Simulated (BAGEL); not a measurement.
# CH6BSi (SMILES C[B][SiH3]): ROHF/cc-pVDZ (density fitting with qzvpp-jkfit)

Aim: the vertical doublet–quartet gap of CH6BSi at ROHF/cc-pVDZ (density fitting with qzvpp-jkfit), from 2 runs. 

Program for the calculation: BAGEL 1.2.2.

## (1) The molecule

CH6BSi has 9 atoms, charge 0, and is taken as a doublet. As SMILES, `C[B][SiH3]`. The shape is that of a PBE0-D4/def2-TZVP optimisation.

Bond lengths: C1–B2 1.531 Å, B2–Si3 1.979 Å, C1–H4 1.096 Å, C1–H5 1.093 Å, C1–H6 1.104 Å, Si3–H7 1.490 Å, Si3–H8 1.497 Å, Si3–H9 1.491 Å. Some angles: C1–B2–Si3 143.4°, B2–C1–H4 114.7°, B2–C1–H5 115.4°, B2–C1–H6 103.7°, B2–Si3–H7 107.8°, B2–Si3–H8 118.1°, B2–Si3–H9 107.4°, H4–C1–H5 109.7°, H4–C1–H6 105.9°, H5–C1–H6 106.4°.

## (2) A single-point energy at ROHF/cc-pVDZ (density fitting with qzvpp-jkfit)

Input file job.json:

```json
{ "bagel": [

{
  "title": "molecule",
  "basis": "cc-pvdz.json",
  "df_basis": "qzvpp-jkfit",
  "angstrom": true,
  "geometry": [
    { "atom": "C", "xyz": [   -0.713700,    1.080700,   -1.086300 ] },
    { "atom": "B", "xyz": [    0.356600,    0.485400,   -0.168100 ] },
    { "atom": "Si", "xyz": [    0.763500,   -1.054100,    1.006500 ] },
    { "atom": "H", "xyz": [   -1.311200,    0.342200,   -1.632900 ] },
    { "atom": "H", "xyz": [   -0.363800,    1.854200,   -1.774600 ] },
    { "atom": "H", "xyz": [   -1.410300,    1.576900,   -0.388300 ] },
    { "atom": "H", "xyz": [    2.079200,   -1.612300,    0.585100 ] },
    { "atom": "H", "xyz": [   -0.212500,   -2.188100,    1.046100 ] },
    { "atom": "H", "xyz": [    0.900700,   -0.531100,    2.395500 ] }
  ]
},
{ "title": "rohf", "nopen": 1 },
{ "title": "print", "file": "orbitals.molden", "orbitals": true }

]}
```

The basis set cc-pVDZ is read from a file made from the Basis Set Exchange's data (not shown).

Started as:

```console
BAGEL_NUM_THREADS=1 BAGEL job.json > job.out
```

What it wrote:

```text
* using 1 threads per process

  ===============================================================
  ===============================================================

  *** Geometry ***

  { "atom" : "C", "xyz" : [     -1.348698,      2.042227,     -2.052809 ] },
  { "atom" : "B", "xyz" : [      0.673876,      0.917273,     -0.317663 ] },
  { "atom" : "Si", "xyz" : [      1.442806,     -1.991960,      1.902009 ] },
  { "atom" : "H", "xyz" : [     -2.477809,      0.646664,     -3.085734 ] },
  { "atom" : "H", "xyz" : [     -0.687482,      3.503930,     -3.353508 ] },
  { "atom" : "H", "xyz" : [     -2.665081,      2.979909,     -0.733781 ] },
  { "atom" : "H", "xyz" : [      3.929119,     -3.046805,      1.105679 ] },
  { "atom" : "H", "xyz" : [     -0.401567,     -4.134910,      1.976842 ] },
  { "atom" : "H", "xyz" : [      1.702076,     -1.003634,      4.526839 ] },

  Number of auxiliary basis functions:      386

  Since a DF basis is specified, we compute 2- and 3-index integrals:
    o Being stored without compression. Storage requirement is 0.018 GB

  Number of basis functions:       76
  Number of electrons      :       31

    * METHOD: MOLECULE                             0.12

  *** Open-shell HF ***

  === Nuclear Repulsion ===
    83.1511942010

      * DIIS with orbital gradients will be used.

  === ROHF iteration (cc-pvdz.json) ===
      0       -354.77223416          0.02664196           0.05
      1       -354.88035568          0.01054103           0.05
      2       -354.89646507          0.00458861           0.06
      3       -354.89965149          0.00153337           0.06
      4       -354.90055726          0.00041923           0.06
      5       -354.90075402          0.00016852           0.06
      6       -354.90079746          0.00005317           0.06
      7       -354.90081966          0.00002754           0.06
      8       -354.90082346          0.00001565           0.06
      9       -354.90082631          0.00001266           0.06
     10       -354.90082702          0.00001005           0.06
     11       -354.90082752          0.00000595           0.06
     12       -354.90082774          0.00000180           0.06
     13       -354.90082776          0.00000063           0.06
     14       -354.90082772          0.00000029           0.06
     15       -354.90082772          0.00000010           0.06
     16       -354.90082772          0.00000005           0.06
     17       -354.90082772          0.00000003           0.06
     18       -354.90082772          0.00000002           0.05
     19       -354.90082772          0.00000002           0.06
     20       -354.90082772          0.00000001           0.05
     21       -354.90082772          0.00000000           0.06
    * SCF iteration converged.

    * S^2 (ROHF) is 0.7500

    * Permanent dipole moment:
           (    0.398717,    -0.212509,     0.319288) a.u.

    * METHOD: ROHF                                 1.35

    * METHOD: PRINT                                0.02

  ===============================================================
```

Wall time 1.7 s (1 thread of AMD EPYC 9B14 (Zen 4), shared host).

## (3) The quartet at the same level

Input file input.json:

```json
{ "bagel": [

{
  "title": "molecule",
  "basis": "cc-pvdz.json",
  "df_basis": "qzvpp-jkfit",
  "angstrom": true,
  "geometry": [
    { "atom": "C", "xyz": [      -0.713700,       1.080700,      -1.086300 ] },
    { "atom": "B", "xyz": [       0.356600,       0.485400,      -0.168100 ] },
    { "atom": "Si", "xyz": [       0.763500,      -1.054100,       1.006500 ] },
    { "atom": "H", "xyz": [      -1.311200,       0.342200,      -1.632900 ] },
    { "atom": "H", "xyz": [      -0.363800,       1.854200,      -1.774600 ] },
    { "atom": "H", "xyz": [      -1.410300,       1.576900,      -0.388300 ] },
    { "atom": "H", "xyz": [       2.079200,      -1.612300,       0.585100 ] },
    { "atom": "H", "xyz": [      -0.212500,      -2.188100,       1.046100 ] },
    { "atom": "H", "xyz": [       0.900700,      -0.531100,       2.395500 ] }
  ]
},

{
  "title": "rohf",
  "nopen": 3
},

{
  "title": "print",
  "file": "orbitals.molden",
  "orbitals": true
}

]}
```

The basis set cc-pVDZ is read from a file made from the Basis Set Exchange's data (not shown).

Started as:

```console
BAGEL_NUM_THREADS=1 BAGEL input.json > input.out
```

What it wrote:

```text
* using 1 threads per process

  ===============================================================
  ===============================================================

  *** Geometry ***

  { "atom" : "C", "xyz" : [     -1.348698,      2.042227,     -2.052809 ] },
  { "atom" : "B", "xyz" : [      0.673876,      0.917273,     -0.317663 ] },
  { "atom" : "Si", "xyz" : [      1.442806,     -1.991960,      1.902009 ] },
  { "atom" : "H", "xyz" : [     -2.477809,      0.646664,     -3.085734 ] },
  { "atom" : "H", "xyz" : [     -0.687482,      3.503930,     -3.353508 ] },
  { "atom" : "H", "xyz" : [     -2.665081,      2.979909,     -0.733781 ] },
  { "atom" : "H", "xyz" : [      3.929119,     -3.046805,      1.105679 ] },
  { "atom" : "H", "xyz" : [     -0.401567,     -4.134910,      1.976842 ] },
  { "atom" : "H", "xyz" : [      1.702076,     -1.003634,      4.526839 ] },

  Number of auxiliary basis functions:      386

  Since a DF basis is specified, we compute 2- and 3-index integrals:
    o Being stored without compression. Storage requirement is 0.018 GB

  Number of basis functions:       76
  Number of electrons      :       31

    * METHOD: MOLECULE                             0.12

  *** Open-shell HF ***

  === Nuclear Repulsion ===
    83.1511942010

      * DIIS with orbital gradients will be used.

  === ROHF iteration (cc-pvdz.json) ===
      0       -354.60994569          0.02446687           0.05
      1       -354.71458079          0.00980986           0.05
      2       -354.73764856          0.00608830           0.06
      3       -354.74451878          0.00308428           0.05
      4       -354.75003581          0.00151065           0.06
      5       -354.75189138          0.00071568           0.05
      6       -354.75234866          0.00025816           0.05
      7       -354.75245200          0.00012407           0.06
      8       -354.75246061          0.00004427           0.05
      9       -354.75246883          0.00001586           0.05
     10       -354.75246848          0.00000618           0.05
     11       -354.75246918          0.00000223           0.06
     12       -354.75246911          0.00000104           0.05
     13       -354.75246915          0.00000037           0.05
     14       -354.75246917          0.00000017           0.06
     15       -354.75246918          0.00000008           0.05
     16       -354.75246919          0.00000003           0.05
     17       -354.75246919          0.00000002           0.05
     18       -354.75246919          0.00000001           0.05
    * SCF iteration converged.

    * S^2 (ROHF) is 3.7500

    * Permanent dipole moment:
           (    0.137140,     0.466744,    -0.267668) a.u.

    * METHOD: ROHF                                 1.12

    * METHOD: PRINT                                0.02

  ===============================================================
```

It took 1.4 s on 1 thread of AMD EPYC 9B14 (Zen 4), shared host.

## (4) What came out

At ROHF/cc-pVDZ (density fitting with qzvpp-jkfit):

| quantity | value |
| --- | --- |
| doublet: total energy | -354.90083 Eh |
| doublet: dipole moment | 1.41 D |
| doublet: ⟨S²⟩ | 0.750 |
| quartet: total energy | -354.75247 Eh |
| quartet: dipole moment | 1.41 D |
| quartet: ⟨S²⟩ | 3.750 |
| vertical energy of the quartet above the doublet | 4.037 eV |

What this shows: At this shape the quartet lies 4.04 eV (93 kcal/mol) above the doublet.
